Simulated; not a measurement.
Program: an electronic-structure code.

Input file:

```yaml
crystal:
  periodic: [false, false, false]
  atoms:
    - { symbol: Si, position_ang: [-0.482844, 0.524503, -0.025245] }
    - { symbol: O, position_ang: [-0.07278, -0.29642, 1.358138] }
    - { symbol: C, position_ang: [-1.019473, -0.469247, 2.390602] }
    - { symbol: H, position_ang: [-1.910999, -1.00917, 2.038956] }
    - { symbol: H, position_ang: [-0.550029, -1.058043, 3.184116] }
    - { symbol: H, position_ang: [-1.337829, 0.495011, 2.812831] }
    - { symbol: H, position_ang: [0.72652, 0.529507, -0.884361] }
    - { symbol: H, position_ang: [-0.898858, 1.926897, 0.28328] }
    - { symbol: H, position_ang: [-1.616233, -0.143733, -0.735142] }
    - { symbol: H, position_ang: [1.935883, -2.594722, 2.252552] }
    - { symbol: H, position_ang: [1.551642, -2.036582, 1.940673] }
basis:
  gaussian: { orbitals: "6-31G*" }
hamiltonian:
  xc: pbe0
  dispersion: d4
neb:
  order_check: false
  images: 9
  f_tol: 0.05
  max_iterations: 8
  optimiser: lbfgs
  climbing: true
  final_atoms:
    - { symbol: Si, position_ang: [-0.26695007, -0.09626472, -0.51830176] }
    - { symbol: O, position_ang: [0.47359167, -0.257033, 2.3067164] }
    - { symbol: C, position_ang: [-0.69645394, -0.53567767, 3.04621561] }
    - { symbol: H, position_ang: [-1.32389406, -1.30247101, 2.56739089] }
    - { symbol: H, position_ang: [-0.47022715, -0.85167675, 4.07491558] }
    - { symbol: H, position_ang: [-1.26971045, 0.3940459, 3.08975515] }
    - { symbol: H, position_ang: [1.10297703, 0.46764308, -0.41280305] }
    - { symbol: H, position_ang: [-1.25752859, 0.69903974, 0.25254104] }
    - { symbol: H, position_ang: [-0.67166947, -0.05718567, -1.95672087] }
    - { symbol: H, position_ang: [-0.29275931, -1.52548801, -0.09784856] }
    - { symbol: H, position_ang: [0.99762433, -1.0669309, 2.26453958] }
  initial_path:
    images:
      - { positions_ang: [[-0.482844, 0.524503, -0.025245], [-0.07278, -0.29642, 1.358138], [-1.019473, -0.469247, 2.390602], [-1.910999, -1.00917, 2.038956], [-0.550029, -1.058043, 3.184116], [-1.337829, 0.495011, 2.812831], [0.72652, 0.529507, -0.884361], [-0.898858, 1.926897, 0.28328], [-1.616233, -0.143733, -0.735142], [1.935883, -2.594722, 2.252552], [1.551642, -2.036582, 1.940673]] }
      - { positions_ang: [[-0.39014647, 0.45304615, -0.00936152], [-0.04892497, -0.2623531, 1.49886879], [-1.02714872, -0.47864916, 2.48540016], [-1.89263289, -1.01054692, 2.07714052], [-0.58278918, -1.09030776, 3.27761706], [-1.37132334, 0.47222584, 2.91840665], [0.8488119, 0.45450295, -0.80425468], [-0.84765088, 1.83264263, 0.1808706], [-1.45281553, -0.29454527, -0.70160632], [1.71336074, -2.34498469, 1.87536977], [1.37625934, -1.86302967, 1.81794896]] }
      - { positions_ang: [[-0.29744894, 0.38158931, 0.00652197], [-0.02506994, -0.22828619, 1.63959958], [-1.03482444, -0.48805132, 2.58019832], [-1.87426677, -1.01192384, 2.11532503], [-0.61554936, -1.12257252, 3.37111812], [-1.40481768, 0.44944068, 3.02398231], [0.9711038, 0.37949889, -0.72414836], [-0.79644376, 1.73838827, 0.07846119], [-1.28939807, -0.44535755, -0.66807064], [1.49083848, -2.09524739, 1.49818755], [1.20087667, -1.68947734, 1.69522492]] }
      - { positions_ang: [[-0.20475141, 0.31013246, 0.02240545], [-0.00121491, -0.19421929, 1.78033037], [-1.04250016, -0.49745348, 2.67499648], [-1.85590066, -1.01330077, 2.15350955], [-0.64830955, -1.15483728, 3.46461919], [-1.43831201, 0.42665553, 3.12955796], [1.0933957, 0.30449484, -0.64404204], [-0.74523664, 1.6441339, -0.02394821], [-1.1259806, -0.59616982, -0.63453495], [1.26831622, -1.84551008, 1.12100532], [1.02549401, -1.515925, 1.57250088]] }
      - { positions_ang: [[-0.11205388, 0.23867561, 0.03828893], [0.02264012, -0.16015239, 1.92106116], [-1.05017588, -0.50685564, 2.76979465], [-1.83753455, -1.01467769, 2.19169406], [-0.68106973, -1.18710204, 3.55812025], [-1.47180635, 0.40387037, 3.23513362], [1.21568761, 0.22949079, -0.56393572], [-0.69402951, 1.54987953, -0.12635762], [-0.96256313, -0.74698209, -0.60099927], [1.04579397, -1.59577278, 0.7438231], [0.85011134, -1.34237267, 1.44977684]] }
      - { positions_ang: [[-0.01935635, 0.16721877, 0.05417242], [0.04649514, -0.12608549, 2.06179195], [-1.0578516, -0.5162578, 2.86459281], [-1.81916843, -1.01605461, 2.22987858], [-0.71382991, -1.2193668, 3.65162131], [-1.50530069, 0.38108521, 3.34070927], [1.33797951, 0.15448673, -0.4838294], [-0.64282239, 1.45562517, -0.22876702], [-0.79914567, -0.89779437, -0.56746359], [0.82327171, -1.34603547, 0.36664087], [0.67472868, -1.16882034, 1.32705279]] }
      - { positions_ang: [[-0.06887509, 0.11452207, -0.06032242], [0.13191445, -0.15227499, 2.11077684], [-0.98557207, -0.52014178, 2.90091737], [-1.72011356, -1.07333789, 2.29738104], [-0.66510936, -1.14582879, 3.73628016], [-1.45818264, 0.38367735, 3.29051845], [1.29097901, 0.217118, -0.46962413], [-0.76576363, 1.30430808, -0.13250541], [-0.77365043, -0.72967263, -0.84531505], [0.6000655, -1.38192598, 0.27374299], [0.73930781, -1.14844245, 1.51455015]] }
      - { positions_ang: [[-0.11839384, 0.06182537, -0.17481725], [0.21733375, -0.17846449, 2.15976173], [-0.91329253, -0.52402575, 2.93724193], [-1.62105868, -1.13062117, 2.3648835], [-0.6163888, -1.07229078, 3.82093902], [-1.41106459, 0.38626948, 3.24032762], [1.24397852, 0.27974927, -0.45541886], [-0.88870487, 1.152991, -0.0362438], [-0.74815519, -0.56155089, -1.1231665], [0.3768593, -1.41781649, 0.1808451], [0.80388694, -1.12806456, 1.70204751]] }
      - { positions_ang: [[-0.16791258, 0.00912868, -0.28931209], [0.30275306, -0.20465399, 2.20874662], [-0.841013, -0.52790973, 2.97356649], [-1.52200381, -1.18790445, 2.43238596], [-0.56766825, -0.99875277, 3.90559787], [-1.36394655, 0.38886162, 3.1901368], [1.19697802, 0.34238054, -0.44121359], [-1.01164611, 1.00167391, 0.06001782], [-0.72265995, -0.39342915, -1.40101796], [0.1536531, -1.45370699, 0.08794721], [0.86846607, -1.10768668, 1.88954486]] }
      - { positions_ang: [[-0.21743132, -0.04356802, -0.40380693], [0.38817236, -0.2308435, 2.25773151], [-0.76873347, -0.5317937, 3.00989105], [-1.42294893, -1.24518773, 2.49988843], [-0.5189477, -0.92521476, 3.99025672], [-1.3168285, 0.39145376, 3.13994598], [1.14997753, 0.40501181, -0.42700832], [-1.13458735, 0.85035683, 0.15627943], [-0.69716471, -0.22530741, -1.67886941], [-0.06955311, -1.4895975, -0.00495067], [0.9330452, -1.08730879, 2.07704222]] }
      - { positions_ang: [[-0.26695007, -0.09626472, -0.51830176], [0.47359167, -0.257033, 2.3067164], [-0.69645394, -0.53567767, 3.04621561], [-1.32389406, -1.30247101, 2.56739089], [-0.47022715, -0.85167675, 4.07491558], [-1.26971045, 0.3940459, 3.08975515], [1.10297703, 0.46764308, -0.41280305], [-1.25752859, 0.69903974, 0.25254104], [-0.67166947, -0.05718567, -1.95672087], [-0.29275931, -1.52548801, -0.09784856], [0.99762433, -1.0669309, 2.26453958]] }
  n_images: 5
```

Command:

```bash
$ dft run input.yaml --threads 1 --pin off --max-ram 2048MiB --backend cpu --events-out ev --progress --plain --runs-dir out
```

**Question.** What happens when this is run?

**Answer.** The input was rejected before any iteration.

```
Error: YAML parse error: error: line 52 column 3: unknown field `n_images`, expected one of images, spring, climbing, order_check, relax_end_points, f_tol, exx_force_gate, max_iterations, max_displacement, density_extrapolation, optimiser, initial_path, freeze_fraction, magnetization_jump, magnetization_bend, levels_near_fermi, parallel_images, constraints, final_atoms
  --> <input>:52:3
   |
50 |       - { positions_ang: [[-0.21743132, -0.04356802, -0.40380693], …
51 |       - { positions_ang: [[-0.26695007, -0.09626472, -0.51830176], …
52 |   n_images: 5
   |   ^ unknown field `n_images`, expected one of images, spring, climbing, order_check, relax_end_points, f_tol, exx_force_gate, max_iterations, max_displacement, density_extrapolation, optimiser, initial_path, freeze_fraction, magnetization_jump, magnetization_bend, levels_near_fermi, parallel_images, constraints, final_atoms
```

The PBE0-D4/6-31G* path search behind this (11 atoms in its input) lasted 0.02 s of wall time on one thread of Arm Neoverse V2. The host was shared, so the time is rough. The program was a development build.
